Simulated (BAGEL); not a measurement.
**HF/STO-3G (density fitting with cc-pvqz-jkfit) run of C2H3Cl3 (1,1,2-trichloroethane)**

Aim: the energy change on altering one bond length of C2H3Cl3 (1,1,2-trichloroethane) at HF/STO-3G (density fitting with cc-pvqz-jkfit), from 2 runs. 

The results are computed with BAGEL 1.2.2.

6 further runs of the same task are left out: 6 that didn't finish.

**1. The system as given**

C2H3Cl3 has 8 atoms, charge 0, and is taken as a singlet. SMILES: `ClCC(Cl)Cl`. The shape is that of a PBE0-D4/def2-TZVP optimisation. This is one conformer, not always the lowest.

Bond lengths: Cl1–C2 1.772 Å, C2–C3 1.510 Å, C3–Cl4 1.765 Å, C3–Cl5 1.776 Å, C2–H6 1.089 Å, C2–H7 1.089 Å, C3–H8 1.087 Å. Some angles: Cl1–C2–C3 111.2°, C2–C3–Cl4 111.9°, C2–C3–Cl5 107.9°, Cl4–C3–Cl5 110.9°, Cl1–C2–H6 107.7°, Cl1–C2–H7 108.5°, C3–C2–H6 109.1°, C3–C2–H7 110.4°, C2–C3–H8 111.7°, Cl4–C3–H8 107.2°.

**2. A single-point energy at HF/STO-3G (density fitting with cc-pvqz-jkfit)**

calc.json reads:

```json
{ "bagel": [

{
  "title": "molecule",
  "basis": "sto-3g",
  "df_basis": "cc-pvqz-jkfit",
  "angstrom": true,
  "geometry": [
    { "atom": "Cl", "xyz": [   -1.675740,   -1.047510,    0.874310 ] },
    { "atom": "C", "xyz": [   -0.760160,    0.199870,    0.011480 ] },
    { "atom": "C", "xyz": [    0.694480,   -0.183730,   -0.121540 ] },
    { "atom": "Cl", "xyz": [    1.509660,   -0.229700,    1.442780 ] },
    { "atom": "Cl", "xyz": [    1.472470,    0.987920,   -1.205610 ] },
    { "atom": "H", "xyz": [   -1.194200,    0.300290,   -0.982150 ] },
    { "atom": "H", "xyz": [   -0.857800,    1.138580,    0.554200 ] },
    { "atom": "H", "xyz": [    0.811260,   -1.165710,   -0.573470 ] }
  ]
},
{
  "title": "hf"
},
{
  "title": "print",
  "file": "orbitals.molden",
  "orbitals": true
}

]}
```

Started as:

```
$ BAGEL_NUM_THREADS=1 BAGEL calc.json > calc.out
```

The log of the run:

```text
* using 1 threads per process

  ===============================================================
  ===============================================================

  *** Geometry ***

  { "atom" : "Cl", "xyz" : [     -3.166690,     -1.979507,      1.652206 ] },
  { "atom" : "C", "xyz" : [     -1.436494,      0.377700,      0.021694 ] },
  { "atom" : "C", "xyz" : [      1.312377,     -0.347199,     -0.229677 ] },
  { "atom" : "Cl", "xyz" : [      2.852844,     -0.434070,      2.726459 ] },
  { "atom" : "Cl", "xyz" : [      2.782565,      1.866898,     -2.278273 ] },
  { "atom" : "H", "xyz" : [     -2.256711,      0.567466,     -1.855995 ] },
  { "atom" : "H", "xyz" : [     -1.621007,      2.151604,      1.047286 ] },
  { "atom" : "H", "xyz" : [      1.533059,     -2.202873,     -1.083701 ] },

  Number of auxiliary basis functions:      809

  Since a DF basis is specified, we compute 2- and 3-index integrals:
    o Being stored without compression. Storage requirement is 0.010 GB

  Number of basis functions:       40
  Number of electrons      :       66

    * METHOD: MOLECULE                             0.69

  *** RHF ***

  === Nuclear Repulsion ===
   342.3267611201

      * DIIS with orbital gradients will be used.

  === RHF iteration (sto-3g) ===
      0      -1440.10303051          0.01716128           0.11
      1      -1440.25934925          0.00718466           0.08
      2      -1440.28481605          0.00080471           0.09
      3      -1440.28551959          0.00012756           0.11
      4      -1440.28553166          0.00002431           0.11
      5      -1440.28553235          0.00000528           0.11
      6      -1440.28553240          0.00000095           0.11
      7      -1440.28553240          0.00000021           0.11
      8      -1440.28553240          0.00000007           0.11
      9      -1440.28553240          0.00000002           0.11
     10      -1440.28553240          0.00000000           0.09
    * SCF iteration converged.

    * Permanent dipole moment:
           (    0.321751,    -0.100172,     0.593979) a.u.

    * METHOD: HF                                   1.32

    * METHOD: PRINT                                0.00

  ===============================================================
```

It took 2.2 s on 1 thread of Arm Neoverse V2, shared host; peak memory 0.1 GiB.

**3. The distorted shape at the same level**

input.json reads:

```json
{ "bagel" : [

{
  "title" : "molecule",
  "basis" : "sto-3g",
  "df_basis" : "cc-pvqz-jkfit",
  "angstrom" : "true",
  "geometry" : [
    { "atom" : "Cl", "xyz" : [   -1.815876,    0.130865,    1.416626 ] },
    { "atom" : "C", "xyz" : [   -0.900296,    1.378245,    0.553796 ] },
    { "atom" : "C", "xyz" : [    0.554344,    0.994645,    0.420776 ] },
    { "atom" : "Cl", "xyz" : [    1.369524,    0.948675,    1.985096 ] },
    { "atom" : "Cl", "xyz" : [    1.332334,    2.166295,   -0.663294 ] },
    { "atom" : "H", "xyz" : [   -1.334336,    1.478665,   -0.439834 ] },
    { "atom" : "H", "xyz" : [   -0.997936,    2.316955,    1.096516 ] },
    { "atom" : "H", "xyz" : [    0.811260,   -1.165710,   -0.573470 ] }
  ]
},
{ "title" : "hf" },
{ "title" : "print", "file" : "orbitals.molden", "orbitals" : "true" }

]}
```

Started as:

```
$ BAGEL_NUM_THREADS=1 BAGEL input.json > input.out
```

The log of the run:

```text
* using 1 threads per process

  ===============================================================
  ===============================================================

  *** Geometry ***

  { "atom" : "Cl", "xyz" : [     -3.431508,      0.247299,      2.677035 ] },
  { "atom" : "C", "xyz" : [     -1.701313,      2.604506,      1.046523 ] },
  { "atom" : "C", "xyz" : [      1.047558,      1.879607,      0.795151 ] },
  { "atom" : "Cl", "xyz" : [      2.588025,      1.792736,      3.751288 ] },
  { "atom" : "Cl", "xyz" : [      2.517746,      4.093704,     -1.253444 ] },
  { "atom" : "H", "xyz" : [     -2.521530,      2.794272,     -0.831166 ] },
  { "atom" : "H", "xyz" : [     -1.885826,      4.378410,      2.072115 ] },
  { "atom" : "H", "xyz" : [      1.533059,     -2.202873,     -1.083701 ] },

  Number of auxiliary basis functions:      809

  Since a DF basis is specified, we compute 2- and 3-index integrals:
    o Being stored without compression. Storage requirement is 0.010 GB

  Number of basis functions:       40
  Number of electrons      :       66

    * METHOD: MOLECULE                             0.69

  *** RHF ***

  === Nuclear Repulsion ===
   337.1841737526

      * DIIS with orbital gradients will be used.

  === RHF iteration (sto-3g) ===
      0      -1439.59122425          0.02567908           0.08
      1      -1439.68211609          0.02313357           0.11
      2      -1439.98400882          0.00158445           0.11
      3      -1439.98581669          0.00052361           0.11
      4      -1439.98605515          0.00015306           0.11
      5      -1439.98607629          0.00003814           0.11
      6      -1439.98607840          0.00000883           0.11
      7      -1439.98607852          0.00000167           0.11
      8      -1439.98607852          0.00000044           0.10
      9      -1439.98607852          0.00000011           0.08
     10      -1439.98607852          0.00000003           0.09
     11      -1439.98607852          0.00000001           0.11
     12      -1439.98607852          0.00000000           0.11
    * SCF iteration converged.

    * Permanent dipole moment:
           (    0.291400,    -0.045214,     0.613260) a.u.

    * METHOD: HF                                   1.48

    * METHOD: PRINT                                0.00

  ===============================================================
```

Wall time 2.3 s (1 thread of Arm Neoverse V2, shared host); peak memory 0.1 GiB.

**4. Summary of results**

At HF/STO-3G (density fitting with cc-pvqz-jkfit):

| quantity | value |
| --- | --- |
| first shape: total energy | -1440.28553 Eh |
| first shape: dipole moment | 1.74 D |
| first shape: HOMO energy | -10.90 eV |
| first shape: LUMO energy | 7.70 eV |
| first shape: HOMO–LUMO gap | 18.60 eV |
| distorted shape: total energy | -1439.98608 Eh |
| distorted shape: dipole moment | 1.73 D |
| distorted shape: HOMO energy | -7.51 eV |
| distorted shape: LUMO energy | 1.26 eV |
| distorted shape: HOMO–LUMO gap | 8.77 eV |
| energy change with the C3–H8 bond stretched from 1.087 to 2.392 Å | 8.149 eV |

One bond (distorted shape) is far stretched, which a spin-restricted single reference describes badly; a broken-symmetry solution may lie lower. With the C3–H8 bond stretched from 1.087 to 2.392 Å the energy rises by 8.15 eV (786 kJ/mol). The first shape isn't relaxed at this level, so the change isn't measured from a minimum. A restricted reference can't describe the breaking bond well at this length. The minimal basis adds a large error of its own.
